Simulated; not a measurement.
HF, closed-shell singlet (the spin of the measured ground state), most abundant isotopes (1.0078 and 18.9984 u). Constants from fifth-degree fits in 1/R to seven points on the lowest solution found; no spin–orbit coupling, no relativity up to Kr; ω_e x_e and α_e move by some per cent with the fit.

Correlated levels freeze the cores. CBS: X⁻³ extrapolation of the correlation energy, Hartree–Fock from the larger set.

The values were computed with an electronic-structure code (Gaussian basis) for Hartree–Fock, density functionals and correlated methods. Each number belongs to the level named beside it.

```
level                                  r_e (Å)  ω_e (cm⁻¹)  ω_e x_e (cm⁻¹)  α_e (cm⁻¹)
-------------------------------------  -------  ----------  --------------  ----------
PBE/def2-TZVPP                          0.9300      3977.3            87.1       0.789
CCSD(T)/CBS(aug-cc-pVQZ, aug-cc-pV5Z)   0.9171      4141.0            89.3       0.791
```

Question: Predict ω_e, ω_e x_e, B_e and the fall in zero-point energy on putting deuterium (2.014102 u) for H, at CCSD(T)/CBS(aug-cc-pVQZ, aug-cc-pV5Z).

Answer: 
The curve stays; ρ = √(μ_H/μ_D) = √(0.95706/1.82105) = 0.72495. ω_e scales with ρ: 3002 cm⁻¹; ω_e x_e and B_e with ρ²: 46.9 and 11.01 cm⁻¹. The zero-point energy falls by 559 cm⁻¹, by which D₀ of the deuteride is larger.

The program is a first-principles code.
